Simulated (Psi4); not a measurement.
# C4H8 (1-butene) at SVWN5/6-31G(d) (spherical functions)

Aim: the vertical singlet–triplet gap of C4H8 (1-butene) at SVWN5/6-31G* (spherical functions), from 2 runs. 

The results are computed with Psi4 1.11.

## Step 1: The system as given

C4H8 has 12 atoms, charge 0, and is taken as a singlet. SMILES: `C=CCC`. The coordinates come from a PBE0-D4/def2-TZVP relaxation. This is one conformer, not always the lowest.

Bond lengths: C1–C2 1.325 Å, C2–C3 1.492 Å, C3–C4 1.525 Å, C1–H5 1.086 Å, C1–H6 1.084 Å, C2–H7 1.090 Å, C3–H8 1.094 Å, C3–H9 1.097 Å, C4–H10 1.093 Å, C4–H11 1.092 Å, C4–H12 1.092 Å. Some angles: C1–C2–C3 125.3°, C2–C3–C4 112.5°, C1–C2–H7 118.9°, C3–C2–H7 115.8°, C2–C1–H5 121.3°, C2–C1–H6 121.7°, C2–C3–H8 109.5°, C2–C3–H9 109.0°, C4–C3–H8 110.2°, C4–C3–H9 108.9°.

## Step 2: Energy and gradient at SVWN5/6-31G(d) (spherical functions)

Contents of c4h8.in:

```
memory 1600 mb

molecule geom {
  0 1
  C     -0.19426385     3.59992827     1.05975841
  C      0.61926325     1.68128933    -0.32937926
  C     -0.84281785    -0.66612846    -0.87966751
  C      0.48792729    -3.03905755     0.06840809
  H     -2.06528168     3.58896786     1.90314318
  H      0.96924053     5.25022609     1.40274370
  H      2.51333575     1.76708290    -1.13326876
  H     -2.72555199    -0.51929674    -0.03703863
  H     -1.12060759    -0.82562134    -2.92794166
  H      2.36820478    -3.22122715    -0.76817367
  H      0.71847387    -2.98387755     2.11894990
  H     -0.58260256    -4.73697648    -0.41347208
  units au
  symmetry c1
}

set basis 6-31G*
set puream true
set e_convergence 1e-09
set d_convergence 1e-08
set scf_type pk
set dft_radial_points 99
set dft_spherical_points 590

gradient('scf', dft_functional={"name": "SVWN5", "x_functionals": {"LDA_X": {}}, "c_functionals": {"LDA_C_VWN": {}}})
```

Command:

```
psi4 -i c4h8.in -o c4h8.out -n 1
```

c4h8.out:

```text
[...]
  Running in c1 symmetry.
[...]
  Nuclear repulsion =  117.580101145609106
[...]
  Multiplicity = 1
[...]
  Nalpha       = 16
  Nbeta        = 16
[...]
    Number of basis functions: 72
[...]
   @RKS iter   1:  -155.15437508439376   -4.86119e-03   1.35921e-02 DIIS/ADIIS
[...]
   @RKS iter  12:  -155.69588874967474   -3.89377e-12   6.23685e-09 DIIS
[...]
    Orbital Energies [Eh]
    ---------------------
    Doubly Occupied:
       1A     -9.771318     2A     -9.769476     3A     -9.758243
       4A     -9.757541     5A     -0.717267     6A     -0.647842
       7A     -0.554803     8A     -0.488325     9A     -0.416828
      10A     -0.389255    11A     -0.373161    12A     -0.330617
      13A     -0.324805    14A     -0.291697    15A     -0.284739
      16A     -0.221217
[...]
  @RKS Final Energy:  -155.69588874967474
   => Energetics <=
    Nuclear Repulsion Energy =            117.5801011456091061
    One-Electron Energy =                -442.5168859704733677
    Two-Electron Energy =                 192.3807521925661206
    DFT Exchange-Correlation Energy =     -23.1398561173765778
    Empirical Dispersion Energy =           0.0000000000000000
    VV10 Nonlocal Energy =                  0.0000000000000000
    Total Energy =                       -155.6958887496747366
[...]
 Multipole Moments:
 ------------------------------------------------------------------------------------
     Multipole            Electronic (a.u.)      Nuclear  (a.u.)        Total (a.u.)
 ------------------------------------------------------------------------------------
 L = 1.  Multiply by 2.5417464519 to convert [e a0] to [Debye]
 Dipole X            :          0.0331997           -0.0276111            0.0055886
 Dipole Y            :          1.9145070           -2.0526920           -0.1381851
 Dipole Z            :         -0.1963738            0.1302698           -0.0661041
 Magnitude           :                                                    0.1532844
[...]
  -Total Gradient:
     Atom            X                  Y                   Z
    ------   -----------------  -----------------  -----------------
       1        0.000389397548    -0.001045338084    -0.000891391956
       2        0.005381506896     0.010451530740     0.002742835057
       3       -0.010707693751    -0.001004700064    -0.005469510047
       4        0.005064476865    -0.008602141715     0.003598073127
       5        0.008373689751     0.000121467838    -0.003721179677
       6       -0.004865470221    -0.007556432875    -0.001770209940
       7       -0.008417921576     0.000340459688     0.003705912110
       8        0.008065055599    -0.000866356326    -0.003555499823
       9        0.001398907029     0.001023728135     0.008340713185
      10       -0.007749046135     0.000663373038     0.003282043910
      11       -0.001056429334    -0.000427788259    -0.008158250237
      12        0.004123844508     0.006903265804     0.001896772970
[...]
```

Run time: 14 s. Hardware: 1 thread of Intel Xeon Platinum 8488C (Sapphire Rapids), shared host; peak memory 0.61 GiB.

## Step 3: The triplet

Contents of job.inp:

```
memory 1600 mb

molecule {
  0 3
  C
  C 1 R2
  C 2 R3 1 A3
  C 3 R4 2 A4 1 D4
  H 1 R5 2 A5 3 D5
  H 1 R6 5 A6 2 D6
  H 2 R7 1 A7 6 D7
  H 3 R8 2 A8 7 D8
  H 3 R9 8 A9 2 D9
  H 4 R10 3 A10 8 D10
  H 4 R11 10 A11 3 D11
  H 4 R12 11 A12 10 D12

  R2 = 1.325344
  R3 = 1.492136
  A3 = 125.27947
  R4 = 1.524593
  A4 = 112.45447
  D4 = -120.05629
  R5 = 1.086055
  A5 = 121.32938
  D5 = -0.69226
  R6 = 1.083827
  A6 = 116.96045
  D6 = 179.84099
  R7 = 1.089785
  A7 = 118.90376
  D7 = 0.43177
  R8 = 1.094293
  A8 = 109.47845
  D8 = -178.16379
  R9 = 1.097074
  A9 = 106.62181
  D9 = -117.82873
  R10 = 1.093298
  A10 = 111.08418
  D10 = 179.56352
  R11 = 1.092327
  A11 = 107.63506
  D11 = -121.56359
  R12 = 1.09236
  A12 = 108.16802
  D12 = 116.17218
  symmetry c1
  no_reorient
  no_com
}

set basis 6-31G*
set reference uks
set puream true
set e_convergence 1e-09
set d_convergence 1e-08
set scf_type pk
set dft_radial_points 99
set dft_spherical_points 590
set maxiter 200

E, wfn = gradient('scf', dft_functional={"name": "SVWN5", "x_functionals": {"LDA_X": {}}, "c_functionals": {"LDA_C_VWN": {}}}, return_wfn=True)
oeprop(wfn, 'LOWDIN_CHARGES', 'MAYER_INDICES', 'MULLIKEN_CHARGES')
```

Command:

```
psi4 -i job.inp -o job.out -n 1
```

job.out, cut to the lines that bear on the results:

```text
[...]
  Running in c1 symmetry.
[...]
  Nuclear repulsion =  117.580097696971848
[...]
  Multiplicity = 3
[...]
  Nalpha       = 17
  Nbeta        = 15
[...]
    Number of basis functions: 72
[...]
   @UKS iter   1:  -154.97889036214025    1.70623e-01   1.34871e-02 DIIS/ADIIS
[...]
   @UKS iter  13:  -155.51615301164603   -2.24532e-12   4.44749e-09 DIIS
[...]
   @S^2 Observed:                2.003922038E+00
[...]
  @UKS Final Energy:  -155.51615301164603
   => Energetics <=
    Nuclear Repulsion Energy =            117.5800976969718477
    One-Electron Energy =                -442.2378260439779183
    Two-Electron Energy =                 192.3229699585398578
    DFT Exchange-Correlation Energy =     -23.1813946231798056
    Empirical Dispersion Energy =           0.0000000000000000
    VV10 Nonlocal Energy =                  0.0000000000000000
    Total Energy =                       -155.5161530116460256
[...]
 Multipole Moments:
[...]
  -Total Gradient:
     Atom            X                  Y                   Z
    ------   -----------------  -----------------  -----------------
       1       -0.001152791161     0.003598042430     0.184976930180
       2        0.001043378917     0.010197310319    -0.199188758202
       3        0.008749476380    -0.022304174017     0.016677539131
       4       -0.004846740444     0.000049204870     0.001742804969
       5        0.000283052533     0.005280761164     0.006293602578
       6       -0.000044382767    -0.004795135712     0.006768771986
       7        0.000584843440    -0.004636493281    -0.006321725157
       8       -0.000726637178     0.008000123123     0.004931116053
       9       -0.009606664835     0.003019682657    -0.009916747639
      10        0.000113511810    -0.006646788656    -0.004184399471
      11        0.006181656581    -0.000018341445     0.004719293284
      12       -0.000578622677     0.008256585222    -0.006499326173
[...]
```

It took 22 s on 1 thread of Intel Xeon Platinum 8488C (Sapphire Rapids), shared host; peak memory 0.61 GiB.

## Step 4: What came out

Level: SVWN5/6-31G* (spherical functions).

```
                                        quantity          value
                           singlet: total energy  -155.69589 Eh
                          singlet: dipole moment         0.39 D
                            singlet: HOMO energy       -6.02 eV
                            singlet: LUMO energy       -0.29 eV
                          singlet: HOMO–LUMO gap        5.73 eV
               singlet: largest force on an atom     0.621 eV/Å
                           triplet: total energy  -155.51615 Eh
                          triplet: dipole moment         0.32 D
     triplet: HOMO energy (highest over α and β)       -1.23 eV
                                   triplet: ⟨S²⟩          2.004
               triplet: largest force on an atom    10.256 eV/Å
vertical energy of the triplet above the singlet       4.891 eV
```

**Reading.** At this shape the triplet lies 4.89 eV (113 kcal/mol) above the singlet. The largest force (singlet) is 0.62 eV/Å: the shape isn't a stationary point for this species at this level.
